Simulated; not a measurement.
Compare A (`C1COCOC1`) with its isomer B (`C=COCCO`).

Isolated molecules relaxed with PBE0-D4/def2-TZVP; ΔE leaves out vibrations. CCSD(T)/CBS is the MP2 limit (def2-TZVPP, def2-QZVPP) plus CCSD(T) − MP2 in def2-TZVPP, frozen cores. Functionals use def2-TZVPP. B3LYP here is the variant with VWN-RPA as its local correlation; programs differ in this. Each species was taken in one conformer, which may not be the lowest.

Problem. Which isomer does CCSD(T)/CBS put lower? Give the gap. (Estimate.)

Solution. The program gave: A, by 51.4 kJ/mol.

Problem. Give E(B) − E(A) in kJ/mol with B2PLYP, MP2/def2-TZVPP, HF/def2-TZVPP, CCSD(T)/def2-TZVPP, PBE0-D4, B3LYP-D4, CCSD/def2-TZVPP. (Estimate.)

Solution. The program gave: B2PLYP 44.6, MP2/def2-TZVPP 57.4, HF/def2-TZVPP 48.1, CCSD(T)/def2-TZVPP 54.6, PBE0-D4 61.9, B3LYP-D4 42.8, CCSD/def2-TZVPP 55.9. None reverses the order clearly.

Largest T1 diagnostic: 0.012.

The D4 term adds +5.7 kJ/mol with B3LYP and +2.7 kJ/mol with PBE0; it sums over pairs of atoms, weighted by their polarisabilities, and B3LYP, whose exchange is more repulsive, gets the larger term. From PBE to PBE0 (25 % exact exchange), in def2-TZVPP and without D4, E(B) − E(A) moves by +12.3 kJ/mol.

Wall times of runs on species here (14 atoms): PBE0-D4/def2-TZVPP single point (2 runs), 1.4 to 1.8 s each; PBE0-D4/def2-TZVP relaxation (2 runs), 8.5 to 9 s each. They ran on one NVIDIA H100 GPU, with 2 threads of AMD EPYC 7R13. The hosts and some GPUs were shared, so the times are rough. The program was a development build.
